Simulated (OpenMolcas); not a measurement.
# C5H10 (2-methyl-2-butene): Slater/def2-TZVP (Cholesky decomposition)

Aim: the vertical ionisation energy of C5H10 (2-methyl-2-butene) at Slater/def2-TZVP (Cholesky decomposition), from 2 runs. 

The results are computed with OpenMolcas 26.06.

### 1 The structure to begin with

The species is C5H10 (15 atoms), meant as a singlet with charge 0. SMILES: `CC=C(C)C`. Geometry: relaxed at GFN2-xTB.

Bond lengths: C1–C2 1.495 Å, C2–C3 1.327 Å, C3–C4 1.502 Å, C3–C5 1.500 Å, C1–H6 1.090 Å, C1–H7 1.090 Å, C1–H8 1.085 Å, C2–H9 1.084 Å, C4–H10 1.090 Å, C4–H11 1.090 Å, C4–H12 1.087 Å, C5–H13 1.090 Å, C5–H14 1.090 Å, C5–H15 1.085 Å. Some angles: C1–C2–C3 128.4°, C2–C3–C4 121.0°, C2–C3–C5 125.6°, C4–C3–C5 113.4°, C1–C2–H9 113.5°, C3–C2–H9 118.1°, C2–C1–H6 109.8°, C2–C1–H7 109.8°, C2–C1–H8 112.7°, C3–C4–H10 110.3°.

### 2 A single-point energy at Slater/def2-TZVP (Cholesky decomposition)

Contents of job.inp:

```
&GATEWAY
BasLib = $CurrDir
Coord
15
bohr
C     -3.08068822     0.34262624     2.52423947
C     -0.57918216    -0.69755460     1.72549003
C      0.71446765    -0.21321780    -0.36723048
C      3.22608375    -1.44471452    -0.85181295
C     -0.09934290     1.54101496    -2.43959863
H     -4.43078415    -1.19506280     2.76531183
H     -2.89175340     1.29298841     4.34221269
H     -3.85182876     1.67771775     1.17151681
H      0.22691831    -2.01097095     3.07479227
H      3.16457316    -2.52696067    -2.60292766
H      4.69392852    -0.01392728    -1.05720728
H      3.75040716    -2.70574766     0.68196436
H      1.29765603     3.03541038    -2.68042533
H     -0.22134362     0.51037723    -4.21883247
H     -1.91909247     2.40802131    -2.06749266
Basis = def2-TZVP
Group = NoSym
&SEWARD
Low
&SCF
KSDFT = HFS
PrOrbitals = 1 1
```

The basis set def2-TZVP is read from a file made from the Basis Set Exchange's data (not shown).

Launch:

```console
$ export MOLCAS_MEM=1860
$ pymolcas job.inp > job.log
```

The program printed:

```text
--- Start Module: gateway ---
[...]
--- Stop Module: gateway /rc=_RC_ALL_IS_WELL_ ---
--- Start Module: seward ---
[...]
      Basis functions          215
--- Stop Module: seward /rc=_RC_ALL_IS_WELL_ ---
[...]
--- Start Module: scf ---
[...]
       Convergence after  13 Iterations
[...]
::    Total KS-DFT energy                            -192.2596934926
[...]
      Total spin, S                                     0.0000000000
[...]
      Total electronic charge=   40.000000
      Total            charge=   -0.000000
[...]
      Dipole Moment (debye):
      Origin of the operator (angstrom)=    0.0151   -0.0392    0.0491
                   X= -3.2044E-02               Y=  1.1826E-01               Z= -1.6211E-01           Total=  2.0320E-01
      Quadrupole Moment (debye*angstrom):
[...]
--- Stop Module: scf /rc=_RC_ALL_IS_WELL_ ---
[...]
```

Wall time 61 s (1 thread of Intel Xeon Platinum 8488C (Sapphire Rapids), shared host); peak memory 0.19 GiB.

### 3 The doublet cation, same level

Contents of job.input:

```
&GATEWAY
 BASLIB
 $CurrDir
 COORD
 15
 bohr
 C     -3.08068822     0.34262624     2.52423947
 C     -0.57918216    -0.69755460     1.72549003
 C      0.71446765    -0.21321780    -0.36723048
 C      3.22608375    -1.44471452    -0.85181295
 C     -0.09934290     1.54101496    -2.43959863
 H     -4.43078415    -1.19506280     2.76531183
 H     -2.89175340     1.29298841     4.34221269
 H     -3.85182876     1.67771775     1.17151681
 H      0.22691831    -2.01097095     3.07479227
 H      3.16457316    -2.52696067    -2.60292766
 H      4.69392852    -0.01392728    -1.05720728
 H      3.75040716    -2.70574766     0.68196436
 H      1.29765603     3.03541038    -2.68042533
 H     -0.22134362     0.51037723    -4.21883247
 H     -1.91909247     2.40802131    -2.06749266
 BASIS
 def2-TZVP
 GROUP
 NoSym

&SEWARD
 LOW

&SCF
 UHF
 CHARGE
 1
 SPIN
 2
 KSDFT
 HFS
 PRORBITALS
 1 1
```

The basis set def2-TZVP is read from a file made from the Basis Set Exchange's data (not shown).

Launch:

```console
$ export MOLCAS_MEM=1860
$ pymolcas job.input > job.log
```

The program printed:

```text
--- Start Module: gateway ---
[...]
--- Stop Module: gateway /rc=_RC_ALL_IS_WELL_ ---
--- Start Module: seward ---
[...]
      Basis functions          215
--- Stop Module: seward /rc=_RC_ALL_IS_WELL_ ---
[...]
--- Start Module: scf ---
[...]
       Convergence after  17 Iterations
[...]
::    Total KS-DFT energy                            -191.9850635464
[...]
      Total spin, S                                     0.5010071166
[...]
      Total electronic charge=   39.000000
      Total            charge=    1.000000
[...]
      Dipole Moment (debye):
      Origin of the operator (angstrom)=    0.0151   -0.0392    0.0491
                   X= -1.2137E-01               Y= -1.3624E-01               Z=  3.4150E-01           Total=  3.8719E-01
      Center of Charge (angstrom)
[...]
--- Stop Module: scf /rc=_RC_ALL_IS_WELL_ ---
[...]
```

It took 75 s on 1 thread of Intel Xeon Platinum 8488C (Sapphire Rapids), shared host; peak memory 0.19 GiB.

### 4 Summary of results

Level: Slater/def2-TZVP (Cholesky decomposition).

```
                                          quantity          value
                       singlet C5H10: total energy  -192.25969 Eh
                      singlet C5H10: dipole moment         0.20 D
                        singlet C5H10: HOMO energy       -4.43 eV
                        singlet C5H10: LUMO energy        0.87 eV
                      singlet C5H10: HOMO–LUMO gap        5.31 eV
                      doublet cation: total energy  -191.98506 Eh
doublet cation: HOMO energy (highest over α and β)      -11.49 eV
 doublet cation: LUMO energy (lowest over α and β)      -10.48 eV
                              doublet cation: ⟨S²⟩          0.752
vertical ionisation energy (to the doublet cation)       7.473 eV
```

What this shows: The vertical ionisation energy comes to 7.47 eV (172 kcal/mol). −ε(HOMO) before ionisation, 4.43 eV, is 3.04 eV below this ionisation energy. Mulliken charges (singlet C5H10) run from -0.44 on C1 to +0.15 on H6.
